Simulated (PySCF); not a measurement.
# BH3Cl− (SMILES [H][B-]([H])([H])Cl) at FCI/STO-6G

What is the energy change on altering one bond length of BH3Cl− at FCI/STO-6G? Input form: a Python script.

Program for the calculation: PySCF 2.14.0.

10 further runs of the same task are left out: 1 that didn't finish, 9 set aside as unsound or not needed.

### 1 The structure to begin with

The species is BH3Cl− (5 atoms), meant as a singlet with charge -1. As SMILES, `[H][B-]([H])([H])Cl`. The coordinates come from a GFN2-xTB relaxation.

Bond lengths: B1–Cl2 1.875 Å, B1–H3 1.207 Å, B1–H4 1.208 Å, B1–H5 1.207 Å. Angles: Cl2–B1–H3 106.7°, Cl2–B1–H4 106.7°, Cl2–B1–H5 106.7°, H3–B1–H4 112.1°, H3–B1–H5 112.2°, H4–B1–H5 112.1°.

### 2 A single-point energy at FCI/STO-6G

Input file input.py:

```python
from pyscf import gto, mcscf
from pyscf import fci

mol = gto.M(
    atom='''
B     -0.002419     0.003080    -0.315603
Cl     0.025700    -0.039949     3.226386
H      2.177531     0.021505    -0.986891
H     -1.108589     1.900498    -0.939194
H     -1.092224    -1.885153    -0.984698
''',
    basis='sto-6g',
    spin=0,
    charge=-1,
    max_memory=1860,
    verbose=3,
    unit='bohr',
)

calc0 = mol.RHF()
calc0.conv_tol = 1e-10
calc0.kernel()
if not calc0.converged:
    calc0 = calc0.newton().run(calc0.mo_coeff, calc0.mo_occ)

cas = mcscf.CASCI(calc0, calc0.mo_coeff.shape[-1] - 6, (mol.nelec[0] - 6, mol.nelec[1] - 6))  # full CI above the frozen core
cas.fcisolver = fci.direct_spin0.FCI(mol)  # even spin states alone
cas.kernel()
print('<S^2> = %.4f' % cas.fcisolver.spin_square(cas.ci, cas.ncas, cas.nelecas)[0])
e_final = cas.e_tot
print('E(%s) = %.9f' % ('FCI', e_final))
```

The run is started by

```sh
$ OMP_NUM_THREADS=1 python input.py
```

Log:

```text
converged SCF energy = -484.324334927407
CASCI E = -484.388078450831  E(CI) = -34.0877339466510  S^2 = 0.0000000
<S^2> = 0.0000
E(FCI) = -484.388078451
```

Wall time 1.8 s (1 thread of Arm Neoverse V1, shared host); peak memory 0.14 GiB.

### 3 The distorted shape

Input file geometry.xyz:

```xyz
5

B      0.701155    -1.203259     0.228980
Cl     0.716035    -1.226029     2.103320
H      1.854735    -1.193509    -0.126250
H     -0.586640     1.005700    -0.497000
H      0.124455    -2.202469    -0.125090
```

Input file calc.py:

```python
from pyscf import gto, scf, mcscf
from pyscf import fci

system = gto.M(
    atom='geometry.xyz',
    max_memory=1860,
    basis='sto-6g',
    verbose=3,
    charge=-1,
)

mf = scf.RHF(system)
mf.conv_tol = 1e-10
mf.kernel()
if not mf.converged:
    mf = mf.newton().run(mf.mo_coeff, mf.mo_occ)

cas = mcscf.CASCI(mf, mf.mo_coeff.shape[-1] - 6, (system.nelec[0] - 6, system.nelec[1] - 6))  # full CI above the frozen core
cas.fcisolver = fci.direct_spin0.FCI(system)  # even spin states alone
cas.kernel()
print('<S^2> = %.4f' % cas.fcisolver.spin_square(cas.ci, cas.ncas, cas.nelecas)[0])
etot = cas.e_tot
print('E(%s) = %.9f' % ('FCI', etot))
```

The run is started by

```sh
$ OMP_NUM_THREADS=1 python calc.py
```

Log:

```text
converged SCF energy = -484.05028104353
CASCI E = -484.194655066065  E(CI) = -32.5002818275199  S^2 = 0.0000000
<S^2> = 0.0000
E(FCI) = -484.194655066
```

It took 2 s on 1 thread of Arm Neoverse V1, shared host; peak memory 0.14 GiB.

### 4 Summary of results

Level: FCI/STO-6G, 6 core orbitals frozen.

| quantity | value |
| --- | --- |
| first shape: total energy | -484.38808 Eh |
| first shape: HOMO energy (Hartree–Fock orbitals) | -2.18 eV |
| first shape: LUMO energy (Hartree–Fock orbitals) | 20.88 eV |
| first shape: HOMO–LUMO gap (to an unbound level, set by the basis) | 23.06 eV |
| first shape: correlation energy (6 core orbitals frozen) | -63.7 mEh |
| distorted shape: total energy | -484.19466 Eh |
| distorted shape: HOMO energy (Hartree–Fock orbitals) | 2.20 eV |
| distorted shape: LUMO energy (Hartree–Fock orbitals) | 11.54 eV |
| distorted shape: HOMO–LUMO gap (to an unbound level, set by the basis) | 9.34 eV |
| distorted shape: correlation energy (6 core orbitals frozen) | -144.4 mEh |
| energy change with the B1–H4 bond stretched from 1.208 to 2.658 Å | 5.263 eV |

In words: With the B1–H4 bond stretched from 1.208 to 2.658 Å the energy rises by 5.26 eV (121 kcal/mol). The first shape isn't relaxed at this level, so the change isn't measured from a minimum. The minimal basis adds a large error of its own. Mulliken charges (distorted shape) of the mean-field density run from -0.50 on H4 to +0.18 on B1; they depend strongly on the basis. The HOMO (distorted shape) lies at positive energy, 2.20 eV: the electron is unbound at this level or held by a compact basis; values depend on the basis.
